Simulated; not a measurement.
Rock-salt MgSe was calculated with HSE06 (plane waves, PAW).

Numerical settings: plane-wave cutoff 460 eV, 8×8×8 k mesh, Fermi–Dirac smearing 0.01 eV, scalar-relativistic PAW data made under PBE.

The cell has the measured lattice: a = b = c = 5.4600 Å, α = β = γ = 90.00°.

Give the computed band gap, smallest direct gap on the k points sampled and width of the whole s-p valence band.


band gap: 2.67 eV (on the SCF k mesh) (indirect)
smallest direct gap on the k points sampled: 3.57 eV
width of the whole s-p valence band: 14.13 eV

Note: cell and atoms aren't relaxed at this level.

Spin–orbit coupling is not included.

The program is an electronic-structure code.
